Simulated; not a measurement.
**What a trial cell of ZrPb relaxes into**

All numbers below come from DFT PBE, scalar-relativistic, plane waves, PAW. Cutoff 420 eV, Γ-centred k mesh, Gaussian smearing, no spin polarisation in the final step.

ZrPb was placed on the nickel arsenide structure type (P6_3/mmc, No. 194), with Zr in place of Ni, Pb in place of As, at a guessed volume.

```
Zr Pb
1.0
     4.34107    0.00000    0.00000
    -2.17054    3.75948    0.00000
     0.00000    0.00000    6.20153
Zr Pb
2 2
Direct
  0.00000 0.00000 0.00000
  0.00000 0.00000 0.50000
  0.33333 0.66667 0.25000
  0.66667 0.33333 0.75000
```

Steps on the 6×6×4 mesh (4 atoms). 6 of 6 steps are shown, and the free energy counts from the last. Trial steps that were taken back and renewals of the plane-wave basis can be among the rows.

| step | ΔF (meV/atom) | V (Å³/atom) | P (GPa) |
| --- | --- | --- | --- |
| 1 | 169.0 | 25.30 | 9.32 |
| 2 | 66.4 | 27.29 | 1.78 |
| 3 | 23.9 | 27.64 | -0.08 |
| 4 | 3.5 | 27.34 | -0.12 |
| 5 | 1.6 | 27.17 | -0.08 |
| 6 | 0.0 | 27.17 | 0.03 |

A final relaxation ran on a 12×12×6 mesh. The relaxed crystal, P6_3/mmc (No. 194):

```
Zr Pb
1.0
     4.17135    0.00000    0.00000
    -2.08567    3.61249    0.00000
     0.00000    0.00000    7.22290
Zr Pb
2 2
Direct
  0.00000 0.00000 0.00000
  0.00000 0.00000 0.50000
  0.33333 0.66667 0.25000
  0.66667 0.33333 0.75000
```

- Volume per atom: 27.21 Å³
- Density: 9.11 g/cm³
- Energy over the elements: 0.00 eV/atom
- Gap on the 12×12×6 mesh: 0 eV (a metal)

Energies over the elements count from the elements' standard structures at the same level, with no empirical corrections.

The final run used a 12×12×6 mesh on its 4-atom cell and 0.10 eV smearing. The k mesh leaves about 4 meV/atom of noise in metals. Spin–orbit coupling is left out.

A structure relaxed within its symmetry needn't be a true minimum.

Cost: 3 runs of about 1.4 core-minutes in all, on Arm Neoverse V1 (shared hosts).